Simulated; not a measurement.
## CsBi₂: from a trial structure to a relaxed crystal

All numbers below come from DFT PBE, scalar-relativistic, plane waves, PAW. Cutoff 420 eV, Γ-centred k mesh, Gaussian smearing, no spin polarisation in the final step.

The start puts CsBi₂ on the rutile structure type (P4_2/mnm, No. 136), with Cs in place of Ti, Bi in place of O, at a guessed volume.

```yaml
crystal:
  lattice:
    - [7.19413, 0.00000, 0.00000]
    - [0.00000, 7.19413, 0.00000]
    - [0.00000, 0.00000, 4.63375]
  atoms:
    - { symbol: Cs, position: [0.00000, 0.00000, 0.00000] }
    - { symbol: Cs, position: [0.50000, 0.50000, 0.50000] }
    - { symbol: Bi, position: [0.30600, 0.30600, 0.00000] }
    - { symbol: Bi, position: [0.19400, 0.80600, 0.50000] }
    - { symbol: Bi, position: [0.69400, 0.69400, 0.00000] }
    - { symbol: Bi, position: [0.80600, 0.19400, 0.50000] }
```

Steps on the 4×4×4 mesh (6 atoms). 12 of 23 steps are shown, and the free energy counts from the last. Trial steps that were taken back and renewals of the plane-wave basis can be among the rows.

```csv
step,ΔF (meV/atom),V (Å³/atom),P (GPa),largest force component (eV/Å)
1,1302.6,39.97,8.77,0.346
3,994.9,47.57,2.90,0.125
5,802.2,51.34,0.99,0.576
7,497.0,52.65,0.27,0.523
9,457.0,52.86,-0.01,0.374
11,434.2,52.05,0.14,0.055
13,280.3,52.19,3.26,0.024
15,110.5,57.29,1.98,0.060
17,30.6,62.88,0.69,0.033
19,16.3,65.72,0.02,0.002
21,1.4,67.46,0.12,0.001
23,0.0,68.65,0.01,0.005
```

A final relaxation ran on a 6×6×6 mesh. The relaxed crystal, P4_2/mnm (No. 136):

Space group P4_2/mnm (No. 136). a = 7.293 Å, b = 7.293 Å, c = 7.745 Å, α = 90.00°, β = 90.00°, γ = 90.00°
| atom | site | symmetry | x | y | z |
| --- | --- | --- | --- | --- | --- |
| Cs | 2a | m.mm | 0.0000 | 0.0000 | 0.0000 |
| Bi | 4f | m.2m | 0.3670 | 0.3670 | 0.0000 |

```json
{
 "Volume per atom": "68.65 Å³",
 "Density": "4.44 g/cm³",
 "Energy over the elements": "0.21 eV/atom",
 "Gap on the 6×6×6 mesh": "0 eV (a metal)"
}
```

Energies over the elements count from the elements' standard structures at the same level, with no empirical corrections.

The final run used a 6×6×6 mesh on its 6-atom cell and 0.10 eV smearing. The k mesh leaves about 4 meV/atom of noise in metals. Spin–orbit coupling is left out.

Symmetry constrained the relaxation, so the result can be a saddle point.

Cost: 3 runs of about 4.9 core-minutes in all, on Intel Xeon 6975P-C (Granite Rapids) (shared hosts).